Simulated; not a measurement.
in.yaml

```yaml
crystal:
  periodic: [false, false, false]
  atoms:
    - {symbol: Si, position_ang: [0.000000, 0.000000, 0.075579]}
    - {symbol: C, position_ang: [0.000000, 0.000000, -1.650691]}
    - {symbol: H, position_ang: [0.000000, 0.000000, 1.575112]}
basis:
  gaussian: {orbitals: cc-pVTZ}
total_charge: 1
magnetization: {spin_polarized: true, initial_magnetization: 2}
hamiltonian: {xc: {name: B2PLYP}}
correlation: {electrons: outside_noble_gas}
```

```sh
$ dft run in.yaml --threads 1 --pin off --events-out ev --progress --plain --max-ram 4096MiB --backend cpu
```

The program prints:

```
462 factors; integrals over basis functions are off by at most 1.4e-3 eV
mean field evaluation 1: about -8904.5041 eV, gradient 2.8e1 eV
mean field evaluation 2: about -8904.6022 eV, gradient 2.8e1 eV
mean field evaluation 4: about -8909.3208 eV, gradient 3.8e0 eV
mean field evaluation 8: about -8909.4658 eV, gradient 3.6e-1 eV
mean field evaluation 16: about -8909.4726 eV, gradient 5.2e-3 eV
mean field evaluation 32: about -8909.4706 eV, gradient 1.4e-1 eV
mean field -8909.47256691 eV, -327.4170777765 hartree, gradient 4.2e-6 eV, S^2 2.014333; 4 other end points of the search recorded, 0 dependent functions left out
6 core orbitals not correlated: weight in the atoms' cores, before any rotation towards them, 1.000 or more for the frozen orbitals, at most 0.000 for the correlated occupied ones
reference -8909.47269447 eV, -327.4170824644 hartree; 5, 3 occupied and 67, 69 virtual orbitals, 462 factors
second order -6.67195399 eV of doubles, -0.00000000 eV of singles
Total energy: -8911.27412205 eV, -327.4832837068 hartree
```

Ran on 1 thread of AMD EPYC 7R13, shared host: 4.2 s wall, 0.31 GiB peak host memory.
